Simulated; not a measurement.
Job for the program: U-wB97X-V/def2-TZVPPD on NaCl, a point of a bond scan (R = 7.561 Å). Files ending in .json are basis or fitting sets from the Basis Set Exchange.

Input:
```yaml
crystal:
  periodic: [false, false, false]
  atoms:
    - {symbol: Na, position_ang: [-0.00000000, -0.00000000, -1.43463971]}
    - {symbol: Cl, position_ang: [0.00000000, 0.00000000, 6.12675549]}
basis:
  gaussian:
    orbitals: def2-TZVPPD.json
hamiltonian:
  xc: {name: wB97X-V}
magnetization: {spin_polarized: true, initial_magnetization: 0}
```

The head of its log:

```
Functional definition: wB97X-V
[...]
integrals: 0.04 GiB planned
645 factors; their error is unknown
integrals: 0.07 GiB planned
201 factors; integrals over basis functions are off by at most 3.7e-4 eV
mean field: 0.41 GiB planned
mean field evaluation 1: about -16932.7520 eV, gradient 1.6e1 eV
mean field evaluation 2: about -16912.1611 eV, gradient 3.8e1 eV
```

**Question.** What total energy does the run end on?

**Answer.** -622.3329 hartree.
